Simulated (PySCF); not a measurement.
These are ωB97X-D3(BJ)/def2-TZVP // B3LYP-D3(BJ)/def2-SVP in PySCF values and carry that method's errors. Gas-phase values, no solvent. Excitations are Tamm–Dancoff values on a coarser integration grid. The basis has no diffuse functions, so Rydberg states are missing or too high.

Reference species (SMILES): `c1ccncc1` (neutral, multiplicity 1).

```json
{
  "HOMO": "-9.83 eV",
  "S1 excitation (TDA)": "5.24 eV",
  "S1–T1 gap (TDA)": "0.88 eV"
}
```

Changed species: `N#CC` (free base CH3CN; the reference has free base pyridine).

### Question
What does the change do to the HOMO, S1 excitation (TDA) and S1–T1 gap (TDA)?

### Answer
the HOMO drops by 2.15 eV, to -11.98 eV; the S1 excitation (TDA) increases by 2.53 eV, to 7.77 eV; the S1–T1 gap (TDA) increases by 0.40 eV, to 1.28 eV.
